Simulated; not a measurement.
hcp Zr was calculated with PBE (PAW).

Settings: plane-wave cutoff 500 eV, 5×5×5 k mesh, Fermi–Dirac smearing 0.1 eV, cell of 36 sites, scalar-relativistic PAW data made under PBE.

Q: Estimate the vacancy formation energy and vacancy formation energy before relaxation that the calculation returns.

A: 
vacancy formation energy: 2.12 eV
vacancy formation energy before relaxation: 2.19 eV

Note: energies are extrapolated to zero smearing, and mesh and cell size move such values by some hundredths of an eV or more.

Static lattice: no zero-point or thermal effects.

It cost about 30 core-minutes (a rough figure) of CPU time.
